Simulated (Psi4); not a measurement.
# CH2F2N (SMILES N[C](F)F) at UM06-2X/6-311+G(d,p)

What is the energy change on altering one bond length of CH2F2N at UM06-2X/6-311+G**? 

The calculation is run with Psi4 1.11.

1 further run of the same task is left out (set aside as unsound or not needed).

## 1. The structure to begin with

The species is CH2F2N (6 atoms), meant as a doublet with charge 0. SMILES: `N[C](F)F`. Geometry: relaxed at GFN2-xTB. This is one conformer, not always the lowest.

Bond lengths: N1–C2 1.374 Å, C2–F3 1.353 Å, C2–F4 1.350 Å, N1–H5 1.011 Å, N1–H6 1.009 Å. Angles: N1–C2–F3 116.0°, N1–C2–F4 115.5°, F3–C2–F4 109.4°, C2–N1–H5 116.4°, C2–N1–H6 115.8°, H5–N1–H6 115.4°.

## 2. Energy and forces at UM06-2X/6-311+G(d,p)

Input file ch2f2n.xyz:

```xyz
6
CH2F2N
N     -0.055670     0.765210     0.162270
C     -0.430060    -0.545930    -0.007710
F      0.159200    -1.443730     0.816100
F     -0.384220    -1.004480    -1.276970
H      0.207890     1.269690    -0.673600
H      0.502860     0.959250     0.979920
```

Input file ch2f2n.py:

```python
import psi4

psi4.set_memory('1600 MB')
psi4.set_num_threads(1)
psi4.set_output_file('psi4.out', False)

with open('ch2f2n.xyz') as f:
    atoms = ''.join(f.readlines()[2:])
mol = psi4.geometry('0 2\n' + atoms + 'symmetry c1\nno_reorient\nno_com')

options = {'reference': 'uks', 'puream': True, 'e_convergence': 1e-09, 'd_convergence': 1e-08, 'scf_type': 'pk', 'dft_radial_points': 99, 'dft_spherical_points': 590, 'maxiter': 200}
psi4.set_options(options)

result, w = psi4.gradient("m06-2x/6-311+G**", return_wfn=True)
psi4.oeprop(w, "QUADRUPOLE", "MAYER_INDICES", "MULLIKEN_CHARGES")
print('gradient / Eh bohr^-1')
print(result.np.round(6))
print(f'energy = {w.energy():.10f} Eh')
```

Started as:

```
$ python ch2f2n.py
```

psi4.out:

```text
[...]
  Running in c1 symmetry.
[...]
  Nuclear repulsion =  124.503114752314147
[...]
  Multiplicity = 2
[...]
  Nalpha       = 17
  Nbeta        = 16
[...]
    Number of basis functions: 100
[...]
   @UKS iter   1:  -293.52097312000751   -3.22486e-01   6.31502e-03 DIIS/ADIIS
[...]
   @UKS iter  13:  -293.66906259441498   -1.85310e-11   9.95059e-09 DIIS
[...]
   @S^2 Observed:                7.538267341E-01
[...]
    Orbital Energies [Eh]
    ---------------------
    Alpha Occupied:
       1A    -25.272905     2A    -25.270816     3A    -14.788143
       4A    -10.734637     5A     -1.424604     6A     -1.365472
       7A     -1.055810     8A     -0.780774     9A     -0.681654
      10A     -0.663727    11A     -0.628461    12A     -0.598671
      13A     -0.545318    14A     -0.544279    15A     -0.518425
      16A     -0.418310    17A     -0.267461
    Alpha Virtual:
      18A      0.015957    19A      0.054776    20A      0.056809
      21A      0.069199    22A      0.101590    23A      0.104294
      24A      0.150571    25A      0.162280    26A      0.169717
[...]
  @UKS Final Energy:  -293.66906259441498
   => Energetics <=
    Nuclear Repulsion Energy =            124.5031147523141470
    One-Electron Energy =                -652.2027183626915985
    Two-Electron Energy =                 250.3228931623795575
    DFT Exchange-Correlation Energy =     -16.2923521464170378
    Empirical Dispersion Energy =           0.0000000000000000
    VV10 Nonlocal Energy =                  0.0000000000000000
    Total Energy =                       -293.6690625944149815
[...]
  -Total Gradient:
     Atom            X                  Y                   Z
    ------   -----------------  -----------------  -----------------
       1       -0.004748521852     0.001057549899     0.002907703392
       2        0.009366039944     0.017921678835     0.001249319771
       3       -0.000107375871    -0.011386617761     0.005980238979
       4       -0.003693398616    -0.009051274367    -0.009512539936
       5       -0.000421904530     0.001210326939    -0.000490653019
       6       -0.000363537657     0.000205119268    -0.000165267616
[...]
 Multipole Moments:
 ------------------------------------------------------------------------------------
     Multipole            Electronic (a.u.)      Nuclear  (a.u.)        Total (a.u.)
 ------------------------------------------------------------------------------------
 L = 1.  Multiply by 2.5417464519 to convert [e a0] to [Debye]
 Dipole X            :          8.5734549           -8.0964938            0.4769611
 Dipole Y            :         34.4642302          -33.4936192            0.9706109
 Dipole Z            :          5.3006295           -5.2002995            0.1003299
 Magnitude           :                                                    1.0861140
 L = 2.  Multiply by 1.3450342976 to convert [e a0^2] to [Debye ang]
 Quadrupole XX       :        -27.7932581           10.6568321          -17.1364259
 Quadrupole XY       :        -10.3899968           11.6478170            1.2578202
[...]
  Mulliken Charges: (a.u.)
   Center  Symbol    Alpha    Beta     Spin     Total
       1     N     3.78235  3.67118  0.11117 -0.45352
       2     C     3.34210  2.47123  0.87086  0.18667
       3     F     4.57220  4.56795  0.00425 -0.14015
       4     F     4.57423  4.56988  0.00434 -0.14411
       5     H     0.36622  0.35821  0.00800  0.27557
       6     H     0.36291  0.36154  0.00136  0.27555
   Total alpha = 17.00000, Total beta = 16.00000, Total charge = -0.00000
  Mayer Bond Indices:
[...]
```

On the terminal:

```text
gradient / Eh bohr^-1
[[-0.004749  0.001058  0.002908]
 [ 0.009366  0.017922  0.001249]
 [-0.000107 -0.011387  0.00598 ]
 [-0.003693 -0.009051 -0.009513]
 [-0.000422  0.00121  -0.000491]
 [-0.000364  0.000205 -0.000165]]
energy = -293.6690625944 Eh
```

Wall time 60 s (1 thread of Intel Xeon Platinum 8375C at 2.90GHz (Ice Lake), shared host); peak memory 0.75 GiB.

## 3. The distorted shape, same level

Input file job.json:

```json
{
  "schema_name": "qcschema_input",
  "schema_version": 1,
  "molecule": {
    "schema_name": "qcschema_molecule",
    "schema_version": 2,
    "symbols": ["N", "C", "F", "F", "H", "H"],
    "geometry": [-0.1181967, 1.57603159, 0.66646672, -0.82569126, -0.90166392, 0.34525107, 0.28784875, -2.59826004, 1.90202635, -0.72607057, -1.8981921, -2.41312357, 0.37985952, 2.52936062, -0.91309866, 0.93727203, 1.94271405, 2.21160129],
    "molecular_charge": 0,
    "molecular_multiplicity": 2,
    "fix_symmetry": "c1",
    "fix_com": true,
    "fix_orientation": true
  },
  "driver": "gradient",
  "model": {
    "method": "m06-2x",
    "basis": "6-311+G**"
  },
  "keywords": {
    "reference": "uks",
    "puream": true,
    "e_convergence": 1e-09,
    "d_convergence": 1e-08,
    "scf_type": "pk",
    "dft_radial_points": 99,
    "dft_spherical_points": 590,
    "maxiter": 200,
    "scf_properties": ["MAYER_INDICES", "DIPOLE", "MULLIKEN_CHARGES"]
  }
}
```

Started as:

```
$ psi4 --qcschema job.json -n 1 --memory 1600MB
```

stdout, cut to the lines that bear on the results:

```text
[...]
  Running in c1 symmetry.
[...]
  Nuclear repulsion =  119.183639216580545
[...]
  Multiplicity = 2
[...]
  Nalpha       = 17
  Nbeta        = 16
[...]
    Number of basis functions: 100
[...]
   @UKS iter   1:  -293.49882342878789   -5.42656e-01   6.34757e-03 ADIIS/DIIS
[...]
   @UKS iter  15:  -293.64721635091689   -1.13687e-12   6.68673e-09 DIIS
[...]
   @S^2 Observed:                7.539676514E-01
[...]
  @UKS Final Energy:  -293.64721635091689
   => Energetics <=
    Nuclear Repulsion Energy =            119.1836392165805449
    One-Electron Energy =                -641.7642776014531591
    Two-Electron Energy =                 245.1858121375459518
    DFT Exchange-Correlation Energy =     -16.2523901035902227
    Empirical Dispersion Energy =           0.0000000000000000
    VV10 Nonlocal Energy =                  0.0000000000000000
    Total Energy =                       -293.6472163509168922
[...]
 Multipole Moments:
 ------------------------------------------------------------------------------------
     Multipole            Electronic (a.u.)      Nuclear  (a.u.)        Total (a.u.)
 ------------------------------------------------------------------------------------
 L = 1.  Multiply by 2.5417464519 to convert [e a0] to [Debye]
 Dipole X            :          8.9466459           -8.4083893            0.5382566
 Dipole Y            :         31.5490433          -30.3737570            1.1752864
 Dipole Z            :         -2.9264925            3.4354011            0.5089086
 Magnitude           :                                                    1.3892466
[...]
  Mulliken Charges: (a.u.)
   Center  Symbol    Alpha    Beta     Spin     Total
       1     N     3.76810  3.65157  0.11653 -0.41966
       2     C     3.31212  2.47144  0.84068  0.21645
       3     F     4.55984  4.55035  0.00949 -0.11019
[...]
  -Total Gradient:
     Atom            X                  Y                   Z
    ------   -----------------  -----------------  -----------------
       1       -0.002781985913     0.014345713892     0.010037043051
       2        0.001978504787     0.037680740552     0.047799209142
       3        0.007573744067    -0.020336974004     0.019174664512
       4       -0.006461240876    -0.033584194373    -0.076641489370
       5        0.002570384559     0.000416572315     0.000272056010
       6       -0.002890361921     0.001485716713    -0.000611619969
[...]
```

The result, in JSON:

```text
{
 "driver": "gradient",
 "model": {
  "method": "m06-2x",
  "basis": "6-311+G**"
 },
 "success": true,
 "return_result": [-0.002781985912530871, 0.01434571389248128, 0.010037043051450745, 0.0019785047868032396, 0.03768074055245308, 0.04779920914165676, 0.007573744067320837, -0.020336974004331765, 0.019174664511779807, -0.006461240875960717, -0.03358419437260042, -0.07664148937001916, 0.002570384558715888, 0.0004165723153325973, 0.0002720560099388897, -0.0028903619214820098, 0.001485716713372772, -0.0006116199693678576],
 "properties": {
  "calcinfo_nbasis": 100,
  "calcinfo_nmo": 100,
  "calcinfo_nalpha": 17,
  "calcinfo_nbeta": 16,
  "calcinfo_natom": 6,
  "nuclear_repulsion_energy": 119.18363921658054,
  "return_energy": -293.6472163509169,
  "return_gradient": [-0.002781985912530871, 0.01434571389248128, 0.010037043051450745, 0.0019785047868032396, 0.03768074055245308, 0.04779920914165676, 0.007573744067320837, -0.020336974004331765, 0.019174664511779807, -0.006461240875960717, -0.03358419437260042, -0.07664148937001916, 0.002570384558715888, 0.0004165723153325973, 0.0002720560099388897, -0.0028903619214820098, 0.001485716713372772, -0.0006116199693678576],
  "scf_one_electron_energy": -641.7642776014532,
  "scf_two_electron_energy": 245.18581213754595,
  "scf_xc_energy": -16.252390103590223,
  "scf_dipole_moment": [0.5382566281534231, 1.175286367303361, 0.508908602643793],
  "scf_total_energy": -293.6472163509169,
  "scf_total_gradient": [-0.002781985912530871, 0.01434571389248128, 0.010037043051450745, 0.0019785047868032396, 0.03768074055245308, 0.04779920914165676, 0.007573744067320837, -0.020336974004331765, 0.019174664511779807, -0.006461240875960717, -0.03358419437260042, -0.07664148937001916, 0.002570384558715888, 0.0004165723153325973, 0.0002720560099388897, -0.0028903619214820098, 0.001485716713372772, -0.0006116199693678576],
  "scf_iterations": 15
 }
}
```

It took 67 s on 1 thread of Intel Xeon Platinum 8375C at 2.90GHz (Ice Lake), shared host; peak memory 0.74 GiB.

## 4. Summary of results

Level: UM06-2X/6-311+G**.

```
                                                         quantity          value
                                        first shape: total energy  -293.66906 Eh
                                       first shape: dipole moment         2.76 D
                  first shape: HOMO energy (highest over α and β)       -7.28 eV
                   first shape: LUMO energy (lowest over α and β)       -0.65 eV
                                                first shape: ⟨S²⟩          0.754
                            first shape: largest force on an atom     1.042 eV/Å
                                    distorted shape: total energy  -293.64722 Eh
                                   distorted shape: dipole moment         3.53 D
              distorted shape: HOMO energy (highest over α and β)       -7.92 eV
               distorted shape: LUMO energy (lowest over α and β)       -1.02 eV
                                            distorted shape: ⟨S²⟩          0.754
                        distorted shape: largest force on an atom     4.316 eV/Å
energy change with the C2–F4 bond stretched from 1.350 to 1.553 Å       0.594 eV
```

What this shows: With the C2–F4 bond stretched from 1.350 to 1.553 Å the energy rises by 0.59 eV (57.4 kJ/mol). The first shape isn't relaxed at this level, so the change isn't measured from a minimum. The largest force (first shape) is 1.04 eV/Å: the shape isn't a stationary point for this species at this level. Mulliken charges (first shape) run from -0.45 on N1 to +0.28 on H5; in a basis this large or diffuse they mean little.
